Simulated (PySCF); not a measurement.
# One shape, several levels: PNH4 (SMILES N=[PH3])

Wanted: a comparison of 6 runs (B2PLYP/STO-6G, PBE/STO-6G, r2SCAN/STO-6G, wB97X-V/STO-6G, CCSDTQ/STO-6G, FCI/STO-6G) of PNH4. Input form: a Python script.

The calculation is run with PySCF 2.14.0.

2 further runs of the same task are left out: 2 set aside as unsound or not needed.

## Step 1: The molecule

The species is PNH4 (6 atoms), meant as a singlet with charge 0. As SMILES, `N=[PH3]`. The P2–H5 distance was set to 2.100 Å, away from the relaxed value. At this shape a bond of the SMILES string is far longer than usual.

Bond lengths: N1–P2 1.541 Å, N1–H3 1.008 Å, P2–H4 1.400 Å, P2–H6 1.376 Å. Angles: N1–P2–H4 122.7°, N1–P2–H6 107.3°, P2–N1–H3 115.5°, H4–P2–H6 101.3°.

## Step 2: The energy at B2PLYP/STO-6G (run 1)

job.py

```python
from pyscf import gto, dft, mp

system = gto.Mole()
system.atom = '''
N      0.573383    -2.013511     2.620098
P     -0.884012    -0.241590     0.825538
H      1.368598    -3.537877     1.799295
H     -3.043799    -1.006211    -0.496760
H      0.879252     1.759014    -2.113319
H     -1.832239     1.705810     2.263280
'''
system.basis = 'sto-6g'
system.charge = 0
system.verbose = 3
system.max_memory = 1860
system.unit = 'bohr'
system.build()

ks = dft.RKS(system, xc='0.53*HF + 0.47*B88, 0.73*LYP')
ks.grids.level = 5
ks.conv_tol = 1e-10
ks.kernel()
if not ks.converged:
    ks = ks.newton().run(ks.mo_coeff, ks.mo_occ)

pt = mp.MP2(ks, frozen=6).run()
e_tot = ks.e_tot + 0.27 * pt.e_corr
print('PT2 part  %.8f' % (0.27 * pt.e_corr))
print('Final energy', e_tot)
```

Started as:

```bash
$ OMP_NUM_THREADS=1 python job.py
```

Log:

```text
converged SCF energy = -396.558768116216
E(RMP2) = -396.757128027524  E_corr = -0.198359911307343
E(SCS-RMP2) = -396.774449245103  E_corr = -0.215681128886222
PT2 part  -0.05355718
Final energy -396.61232529226936
```

It took 3.9 s on 1 thread of Arm Neoverse V1, shared host; peak memory 0.2 GiB.

## Step 3: A single-point energy at PBE/STO-6G (run 2)

run.py

```python
from pyscf import gto, dft

mol = gto.M(
    atom=[
    ('N', (0.303421, -1.065504, 1.386496)),
    ('P', (-0.467799, -0.127844, 0.436856)),
    ('H', (0.724231, -1.872164, 0.952146)),
    ('H', (-1.610709, -0.532464, -0.262874)),
    ('H', (0.465280, 0.930830, -1.118320)),
    ('H', (-0.969579, 0.902676, 1.197676)),
],
    spin=0,
    max_memory=1860,
    basis='sto-6g',
    verbose=3,
)

mf = dft.RKS(mol, xc='pbe')
mf.conv_tol = 1e-10
mf.grids.level = 5
mf.kernel()
if not mf.converged:
    mf = mf.newton().run(mf.mo_coeff, mf.mo_occ)

e_final = mf.e_tot
print('E = %.10f Eh' % e_final)
```

Started as:

```bash
$ OMP_NUM_THREADS=1 python run.py
```

Log:

```text
converged SCF energy = -396.652296255512
E = -396.6522962555 Eh
```

It took 4.5 s on 1 thread of Arm Neoverse V1, shared host; peak memory 0.19 GiB.

Run 3 isn't shown in full; the table further down has it.

## Step 4: The energy at wB97X-V/STO-6G (run 4)

job.py

```python
from pyscf import gto, dft

molecule = gto.Mole()
molecule.atom = '''
N      0.573383    -2.013511     2.620098
P     -0.884012    -0.241590     0.825538
H      1.368598    -3.537877     1.799295
H     -3.043799    -1.006211    -0.496760
H      0.879252     1.759014    -2.113319
H     -1.832239     1.705810     2.263280
'''
molecule.verbose = 3
molecule.unit = 'bohr'
molecule.basis = 'sto-6g'
molecule.max_memory = 1860
molecule.build()

ks = dft.RKS(molecule)
ks.xc = 'wb97x-v'
ks.nlcgrids.level = 1
ks.conv_tol = 1e-10
ks.grids.level = 5
ks.kernel()
if not ks.converged:
    ks = ks.newton().run(ks.mo_coeff, ks.mo_occ)

etot = ks.e_tot
print('Final energy', etot)
```

Started as:

```bash
$ OMP_NUM_THREADS=1 python job.py
```

Log:

```text
converged SCF energy = -396.793071198779
Final energy -396.7930711987786
```

Wall time 28 s (1 thread of Arm Neoverse V1, shared host); peak memory 0.19 GiB.

Run 5 isn't shown in full; the table further down has it.

## Step 5: The energy at FCI/STO-6G (run 6)

input.py

```python
from pyscf import gto, scf, mcscf
from pyscf import fci

system = gto.M(
    atom='''
N      0.573383    -2.013511     2.620098
P     -0.884012    -0.241590     0.825538
H      1.368598    -3.537877     1.799295
H     -3.043799    -1.006211    -0.496760
H      0.879252     1.759014    -2.113319
H     -1.832239     1.705810     2.263280
''',
    max_memory=1860,
    basis='sto-6g',
    verbose=3,
    charge=0,
    unit='bohr',
)

calc0 = scf.RHF(system)
calc0.conv_tol = 1e-10
calc0.kernel()
if not calc0.converged:
    calc0 = calc0.newton().run(calc0.mo_coeff, calc0.mo_occ)

cas = mcscf.CASCI(calc0, calc0.mo_coeff.shape[-1] - 6, (system.nelec[0] - 6, system.nelec[1] - 6))  # full CI above the frozen core
cas.fcisolver = fci.direct_spin0.FCI(system)  # even spin states alone
cas.kernel()
print('<S^2> = %.4f' % cas.fcisolver.spin_square(cas.ci, cas.ncas, cas.nelecas)[0])
e_tot = cas.e_tot
print('Final energy', e_tot)
```

Started as:

```bash
$ OMP_NUM_THREADS=1 python input.py
```

Log:

```text
converged SCF energy = -395.854506311175
CASCI E = -396.047247469807  E(CI) = -39.5983883241947  S^2 = 0.0000000
<S^2> = 0.0000
Final energy -396.0472474698073
```

Run time: 13 s. Hardware: 1 thread of Arm Neoverse V1, shared host; peak memory 0.25 GiB.

## Step 6: All runs side by side

| run | level | frozen core orbitals | nlc grid | energy (Eh) | dipole moment (D) of the reference | HOMO energy (eV) | LUMO energy (eV) | wall time |
| --- | --- | --- | --- | --- | --- | --- | --- | --- |
| 1 | B2PLYP/STO-6G | 6 | – | -396.612325 | 2.34 | -3.94 | 3.07 | 3.9 s |
| 2 | PBE/STO-6G | – | – | -396.652296 | 1.93 | -1.99 | 1.14 | 4.5 s |
| 3 | r2SCAN/STO-6G | – | – | -396.848896 | 2.01 | -2.28 | 1.13 | 5.4 s |
| 4 | wB97X-V/STO-6G | – | 1 | -396.793071 | 2.24 | -5.06 | 3.97 | 28 s |
| 5 | CCSDTQ/STO-6G | 6 | – | -396.047271 | 2.74 | -5.49 | 5.27 | 20 s |
| 6 | FCI/STO-6G | 6 | – | -396.047247 | 2.74 | -5.49 | 5.27 | 13 s |

## Step 7: Results

```
                                          quantity          value
                               run 6: total energy  -396.04725 Eh
       run 6: dipole moment (Hartree–Fock density)         2.74 D
        run 6: HOMO energy (Hartree–Fock orbitals)       -5.49 eV
        run 6: LUMO energy (Hartree–Fock orbitals)        5.27 eV
      run 6: HOMO–LUMO gap (Hartree–Fock orbitals)       10.76 eV
run 6: correlation energy (6 core orbitals frozen)     -192.7 mEh
```

**Reading.** Against full CI in this basis: CCSDTQ -0.0 mEh. Over runs 1, 2, 3, 4 the dipole moment (its size) runs from 1.93 D (PBE/STO-6G) to 2.34 D (B2PLYP/STO-6G). A double hybrid's value is that of its SCF part. Over runs 1, 2, 3, 4 the HOMO–LUMO gap runs from 3.13 eV (PBE/STO-6G) to 9.03 eV (wB97X-V/STO-6G). Totals of different functionals can't be ranked against each other. In runs 1, 2, 3, 4, 5, 6 the basis is minimal, so the values are rough. All runs together took 75 s, the longest 28 s.
